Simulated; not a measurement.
Breaking the B1–F2 bond in BF (multiplicity 1 held). Energies count from the point at 1.265 Å.


Restricted levels (R-, RO-) in cc, def2 and unpolarised 6-31G sets keep to the state of the molecule at rest. U- levels take the lowest unrestricted solution at each point, which mixes spins at long bonds. Active spaces are followed from rest. Left out are points that failed, MP2 points that dive below the minimum, coupled-cluster points behind a jump of the amplitudes or a sharp parting from full CI or MRCI, small-basis points behind a change of solution, and semi-empirical points at long bonds. Curves can end on different states.

Correlated levels freeze the cores.

Codes used: the program with Gaussian orbitals. Each number belongs to the level named beside it.

Energies in kcal/mol.

```tsv
R (Å)	R-SCS-MP2/cc-pVTZ	U-SCS-MP2/cc-pVTZ	U-CCSD/cc-pVTZ	R-CCSDT/cc-pVTZ	SC-NEVPT2 on CASSCF(10,8)/cc-pVTZ	FIC-MRCISD+Q on CASSCF(10,8)/cc-pVTZ
1.012	73.7	73.7	73.6	74.7	72.9	74.4
1.138	13.6	13.6	13.6	14.1	13.2	14.0
1.265	0.0	0.0	0.0	0.0	0.0	0.0
1.391	6.9	6.9	6.9	6.4	7.2	6.4
1.518	21.9	23.1	22.1	21.0	22.5	21.0
1.708	48.3	50.7	48.8	47.0	49.4	46.9
1.897	74.0	76.2	74.6	72.1	75.3	72.0
2.214	110.8	126.9	111.5	107.8	112.0	107.7
2.530	140.1	165.6	140.8	135.2	139.5	135.0
2.909	167.0	176.2	162.3	158.4	158.6	155.9
3.415	192.6	179.8	171.6	174.0	172.8	170.1
4.048	212.5	180.9	173.5	178.7	176.1	174.0
5.060	222.9	181.2	173.9	left out	176.2	174.8
```

Doubts at one or more of the structures used: a restricted determinant that unrestricted orbitals would lower (R-SCS-MP2/cc-pVTZ, R-CCSDT/cc-pVTZ); a spin-contaminated determinant (U-SCS-MP2/cc-pVTZ, U-CCSD/cc-pVTZ); T1 above 0.05 (U-CCSD/cc-pVTZ, R-CCSDT/cc-pVTZ); the program's own flag: other amplitudes (U-CCSD/cc-pVTZ); other coupled-cluster roots lie near (R-CCSDT/cc-pVTZ).
